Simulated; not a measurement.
Rock-salt MgSe was calculated with PBE (PAW).

Numerical settings: plane-wave cutoff 520 eV, 12×12×12 k mesh, scalar-relativistic PAW data made under PBE.

Cell (relaxed at this level):

```
MgSe
1.0
    0.00000     2.75408     2.75408
    2.75408     0.00000     2.75408
    2.75408     2.75408     0.00000
Mg Se
1 1
Direct
  0.00000   0.00000   0.00000
  0.50000   0.50000   0.50000
```

### Question
What does this level give for the elastic constant C11, Young modulus, Voigt–Reuss–Hill bulk modulus, elastic constant C44 and elastic constant C12?

### Answer

elastic constant C11: 114 GPa
Young modulus: 101 GPa
Voigt–Reuss–Hill bulk modulus: 60.6 GPa
elastic constant C44: 42.3 GPa
elastic constant C12: 33.9 GPa

Elastic constants are with the ions relaxed.

The result took about 30 core-seconds (a rough figure).
